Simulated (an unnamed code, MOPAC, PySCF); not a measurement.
Molecule: trimethyl amine, C3H9N (charge 0, singlet). SMILES: CN(C)C
Geometry from a B3LYP-D3(BJ)/def2-TZVP (unnamed code) optimisation:
```xyz
13

N      0.0026     0.0015     0.3690
C      0.0034     1.3852    -0.0654
C      1.1975    -0.6963    -0.0655
C     -1.2022    -0.6896    -0.0484
H     -0.0042     1.4885    -1.1661
H      0.8915     1.8925     0.3148
H     -0.8763     1.8974     0.3273
H      1.2828    -0.7549    -1.1661
H      1.1956    -1.7143     0.3273
H      2.0837    -0.1858     0.3147
H     -1.3035    -0.7477    -1.1477
H     -2.0800    -0.1742     0.3444
H     -1.2003    -1.7076     0.3443
```
Charge 0, spin multiplicity 1.

PM7 beside other levels, property by property. Terms: spin-orbit terms left out; 6-31G* and kin with 6d, 5d where marked; dispersion terms only where a functional's name holds one; frozen cores in correlated levels; non-relativistic; PM7 with its own dispersion and hydrogen-bond terms; open shells spin-unrestricted; LANL2DZ all-electron up to Ne. CBS(X,Y): correlation extrapolated as X^-3; Hartree-Fock from the larger set. [CCSD(T)-MP2]/basis is that difference in the basis named. Ab initio and DFT rows: single points at B3LYP-D3(BJ) geometries (unnamed code), with unscaled harmonic terms from B3LYP/6-31G* at its own minima, enthalpies of formation by atomisation with measured atoms. Semi-empirical rows: MOPAC heats of formation at their own minima for 298 K, the proton's as measured; dipoles at the shared geometry.

Measured values: Active Thermochemical Tables 1.112 (ions: stationary electron), as tabulated in the package chemicals; NIST CCCBDB, as tabulated in the package chemicals; they hold spin-orbit and core effects, anharmonicity. Coupled cluster (unnamed code) is a level with limits of its own, used here on species with T1 under 0.025 (0.045 for open shells) and stable references: (a) RI-MP2/CBS(cc-pVTZ,cc-pVQZ)+[CCSD(T)-MP2]/cc-pVDZ; (b) RI-MP2/CBS(cc-pVTZ,cc-pVQZ)+[CCSD(T)-MP2]/cc-pVTZ.

```csv
property,PM7 (MOPAC),PBE/6-31G* (unnamed code),BP86/def2-SVP (PySCF),B3LYP/LANL2DZ (unnamed code),to compare with
"proton affinity at N (heteroatom site), enthalpy at 298 K, to C[NH+](C)C (kcal/mol)",219.7,226.1,224.9,232.4,227.1 coupled cluster (a)
"C-H bond dissociation enthalpy at 298 K, to [CH2]N(C)C + H atom (kcal/mol)",73.7,90.0,89.0,88.0,93.9 coupled cluster (a)
enthalpy of formation at 298 K (kcal/mol),-6.2,-26.2,-42.1,30.3,-5.7 measured
size of the dipole moment (D),1.76,0.50,0.41,1.00,0.61 measured
"C-N bond dissociation enthalpy at 298 K, to C[N]C + [CH3] (CH3) (kcal/mol)",58.2,78.4,77.0,68.5,79.4 coupled cluster (b)
```

As the rows show:
- proton affinity at N (heteroatom site), enthalpy at 298 K, to C[NH+](C)C: PM7 lies 7.4 kcal/mol below coupled cluster.
- C-H bond dissociation enthalpy at 298 K, to [CH2]N(C)C + H atom: PM7 lies 20.2 kcal/mol below coupled cluster.
- enthalpy of formation at 298 K: PM7 lies 0.5 kcal/mol below the measured value.
- size of the dipole moment: PM7 lies 1.15 D above the measured value.
- C-N bond dissociation enthalpy at 298 K, to C[N]C + [CH3] (CH3): PM7 lies 21.2 kcal/mol below coupled cluster.

The properties are those with a value to compare with, at most eight drawn at random. No case is left out for the size of its miss. Left out are saddle points of the reference geometry, anions that the best level run finds unbound, excited spin states, species near biochemistry, cases with under five habitual levels, runs that failed or whose electronic state is in doubt, and table entries that another table contradicts.
